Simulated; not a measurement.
1T (CdI2-type) CdI2 was calculated with r²SCAN (PAW).

Numerical settings: plane-wave cutoff 600 eV, 12×12×6 k mesh (along the axes of the cell as run), finite displacements, scalar-relativistic PAW data made under PBE.

Cell (measured lattice):

```
CdI2
1.0
    4.24400     0.00000     0.00000
   -2.12200     3.67541     0.00000
    0.00000     0.00000     6.85900
Cd I
1 2
Cartesian
  0.00000   0.00000   0.00000
  2.12200   1.22514   1.71788
  0.00000   2.45027   5.14112
```

Predict the electronic dielectric constant ε∞ (mean over three axes) and dielectric constant ε0 (ions relaxed) (mean over three axes).


electronic dielectric constant ε∞ (mean over three axes): 4.88
dielectric constant ε0 (ions relaxed) (mean over three axes): 9.83

Note: the cell isn't this level's own, so it is under some stress, which shifts stiffness and frequencies.

Spin–orbit coupling is not included.
